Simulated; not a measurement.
Input (SVWN5/def2-TZVP):

Input:
```yaml
crystal:
  periodic: [false, false, false]
  atoms:
    - {symbol: O, position_ang: [-0.00000000, -0.00000000, -0.99326010]}
    - {symbol: S, position_ang: [0.00000000, 0.00000000, 0.49663005]}
basis:
  gaussian:
    orbitals: def2-TZVP
hamiltonian:
  xc: {name: SVWN5}
magnetization: {spin_polarized: true, initial_magnetization: 2}
relax: {f_tol: 0.003, max_steps: 100}
```

Output:

```
Functional definition: SVWN5
integrals: 0.01 GiB planned
412 factors; their error is unknown
mean field: 0.14 GiB planned
mean field evaluation 1: about -12825.0946 eV, gradient 4.0e1 eV
mean field evaluation 2: about -12766.2863 eV, gradient 1.2e2 eV
mean field evaluation 4: about -12830.4812 eV, gradient 6.2e0 eV
mean field evaluation 8: about -12830.6457 eV, gradient 7.6e-2 eV
mean field -12830.64576671 eV, -471.5175350023 hartree, gradient 7.3e-6 eV, S^2 2.002766; 0 other end points of the search recorded, 0 dependent functions left out
the calculation of the forces begins
reference -12830.64578599 eV, -471.5175357109 hartree; 13, 11 occupied and 55, 57 virtual orbitals, 412 factors
relax step   1: F+E_penalty+E_count = -12830.64576671 eV  Δ(F+E_penalty+E_count) = +0.000e0 eV  max|allowed force component| = 2.115e-2 eV/Å  Δτ_max = 0.0000 Å  (26 SCF iters, accepted)
these checks for a lower state are left out or cut short: starts, cluster_reference, orbital_swaps, neighbouring_geometries, increment
integrals: 0.01 GiB planned
412 factors; their error is unknown
mean field: 0.14 GiB planned
mean field evaluation 16: about -12830.6486 eV, gradient 4.4e-2 eV
mean field -12830.64576961 eV, -471.5175351091 hartree, gradient 2.0e-5 eV, S^2 2.002767; 0 other end points of the search recorded, 0 dependent functions left out
the calculation of the forces begins
reference -12830.64578889 eV, -471.5175358177 hartree; 13, 11 occupied and 55, 57 virtual orbitals, 412 factors
relax step   2: F+E_penalty+E_count = -12830.64576961 eV  Δ(F+E_penalty+E_count) = -2.905e-6 eV  max|allowed force component| = 1.208e-2 eV/Å  Δτ_max = 0.0001 Å  (19 SCF iters, accepted)
these checks for a lower state are left out or cut short: starts, cluster_reference, orbital_swaps, neighbouring_geometries, increment
integrals: 0.01 GiB planned
412 factors; their error is unknown
mean field: 0.14 GiB planned
mean field -12830.64577102 eV, -471.5175351608 hartree, gradient 1.0e-5 eV, S^2 2.002768; 0 other end points of the search recorded, 0 dependent functions left out
the calculation of the forces begins
reference -12830.64579030 eV, -471.5175358694 hartree; 13, 11 occupied and 55, 57 virtual orbitals, 412 factors
relax step   3: F+E_penalty+E_count = -12830.64577102 eV  Δ(F+E_penalty+E_count) = -1.406e-6 eV  max|allowed force component| = 1.076e-5 eV/Å  Δτ_max = 0.0001 Å  (20 SCF iters, accepted)
integrals: 0.01 GiB planned
412 factors; their error is unknown
mean field: 0.14 GiB planned
mean field evaluation 32: about -12830.6358 eV, gradient 1.7e0 eV
mean field -12830.64577102 eV, -471.5175351608 hartree, gradient 1.0e-5 eV, S^2 2.002768; 1 other end points of the search recorded, 0 dependent functions left out
the calculation of the forces begins
reference -12830.64579030 eV, -471.5175358694 hartree; 13, 11 occupied and 55, 57 virtual orbitals, 412 factors
Total energy: -12830.64579030 eV, -471.5175358694 hartree
Atom 0 at    -0.000000     0.000000    -0.993464 Å, force    -0.000000    -0.000000    -0.000011 eV/Å
Atom 1 at     0.000000    -0.000000     0.496834 Å, force     0.000000     0.000000     0.000011 eV/Å
Dipole moment:     0.000000    -0.000000     0.315788 e Å
```
